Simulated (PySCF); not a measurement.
**MgO (magnesium oxide): PBE0/6-31G(d) (spherical functions)**

What is the vertical ionisation energy of MgO (magnesium oxide) at PBE0/6-31G* (spherical functions)? The job is set up through a Python script.

The calculation is run with PySCF 2.14.0.

## (1) The system as given

MgO has 2 atoms, charge 0, and is taken as a singlet. SMILES: `[O]=[Mg]`. The shape comes from GFN2-xTB, which is rough for such elements, and wasn't checked as a minimum.

Bond lengths: O1–Mg2 1.642 Å.

## (2) The energy at PBE0/6-31G(d) (spherical functions)

run.py reads:

```python
from pyscf import gto, dft

mol = gto.M(
    atom='''
O      0.000000     0.000000     0.000000
Mg     0.000000     0.000000     3.102874
''',
    basis='6-31g*',
    unit='bohr',
    max_memory=1860,
    verbose=4,
    spin=0,
)

calc0 = dft.RKS(mol, xc='pbe0')
calc0.grids.level = 8
calc0.conv_tol = 1e-10
calc0.kernel()
if not calc0.converged:
    calc0 = calc0.newton().run(calc0.mo_coeff, calc0.mo_occ)

energy = calc0.e_tot
print('E(%s) = %.9f' % ('PBE0', energy))
```

Started as:

```bash
$ OMP_NUM_THREADS=1 python run.py
```

The log of the run:

```text
PySCF version 2.14.0

[INPUT] num. atoms = 2
[INPUT] num. electrons = 20
[INPUT] charge = 0
[INPUT] spin (= nelec alpha-beta = 2S) = 0
[INPUT] symmetry False subgroup None
[INPUT] Mole.unit = bohr
[INPUT] Symbol           X                Y                Z      unit          X                Y                Z       unit  Magmom
[INPUT]  1 O      0.000000000000   0.000000000000   0.000000000000 AA    0.000000000000   0.000000000000   0.000000000000 Bohr   0.0
[INPUT]  2 Mg     0.000000000000   0.000000000000   1.641970209156 AA    0.000000000000   0.000000000000   3.102874000000 Bohr   0.0

nuclear repulsion = 30.9390584342129
number of shells = 14
number of NR pGTOs = 78
number of NR cGTOs = 32
basis = 6-31g*
ecp = {}

[... 58 lines left out ...]
converged SCF energy = -274.994744415471
E(PBE0) = -274.994744415
```

It took 4.8 s on 1 thread of Arm Neoverse V1, shared host; peak memory 0.22 GiB.

## (3) The doublet cation at the same level

geometry.xyz reads:

```xyz
2
MgO
O      0.000000     0.000000     0.000000
Mg     0.000000     0.000000     1.641970
```

job.py reads:

```python
from pyscf import gto, dft

molecule = gto.M(
    atom='geometry.xyz',
    basis='6-31g*',
    verbose=4,
    max_memory=1860,
    spin=1,
    charge=1,
)

myscf = dft.UKS(molecule)
myscf.xc = 'pbe0'
myscf.conv_tol = 1e-10
myscf.grids.level = 8
myscf.kernel()
if not myscf.converged:
    myscf = myscf.newton().run(myscf.mo_coeff, myscf.mo_occ)

e_tot = myscf.e_tot
print('E = %.10f Eh' % e_tot)
```

Started as:

```bash
$ OMP_NUM_THREADS=1 python job.py
```

The log of the run:

```text
PySCF version 2.14.0

[INPUT] num. atoms = 2
[INPUT] num. electrons = 19
[INPUT] charge = 1
[INPUT] spin (= nelec alpha-beta = 2S) = 1
[INPUT] symmetry False subgroup None
[INPUT] Mole.unit = angstrom
[INPUT] Symbol           X                Y                Z      unit          X                Y                Z       unit  Magmom
[INPUT]  1 O      0.000000000000   0.000000000000   0.000000000000 AA    0.000000000000   0.000000000000   0.000000000000 Bohr   0.0
[INPUT]  2 Mg     0.000000000000   0.000000000000   1.641970000000 AA    0.000000000000   0.000000000000   3.102873604752 Bohr   0.0

nuclear repulsion = 30.9390623752687
number of shells = 14
number of NR pGTOs = 78
number of NR cGTOs = 32
basis = 6-31g*
ecp = {}

[... 32 lines left out ...]
WARN: beta  nocc = 9  HOMO -0.431556185348611 >= LUMO -0.431556185348609
[... 1 line left out ...]
WARN: HOMO -0.431556185348608 >= LUMO -0.431556185348609
[... 46 lines left out ...]
converged SCF energy = -274.712384584477  <S^2> = 0.75704934  2S+1 = 2.007037
E = -274.7123845845 Eh
```

It took 6.6 s on 1 thread of Arm Neoverse V1, shared host; peak memory 0.24 GiB.

## (4) Summary of results

At PBE0/6-31G* (spherical functions):

| quantity | value |
| --- | --- |
| singlet MgO: total energy | -274.99474 Eh |
| singlet MgO: dipole moment | 6.57 D |
| singlet MgO: HOMO energy | -6.12 eV |
| singlet MgO: LUMO energy | -3.41 eV |
| singlet MgO: HOMO–LUMO gap | 2.70 eV |
| doublet cation: total energy | -274.71238 Eh |
| doublet cation: HOMO energy (highest over α and β) | -14.05 eV |
| doublet cation: LUMO energy (lowest over α and β) | -9.64 eV |
| doublet cation: ⟨S²⟩ | 0.757 |
| vertical ionisation energy (to the doublet cation) | 7.683 eV |

What this shows: Removing an electron at fixed nuclei costs 7.68 eV (741 kJ/mol). −ε(HOMO) before ionisation, 6.12 eV, is 1.57 eV below this ionisation energy.
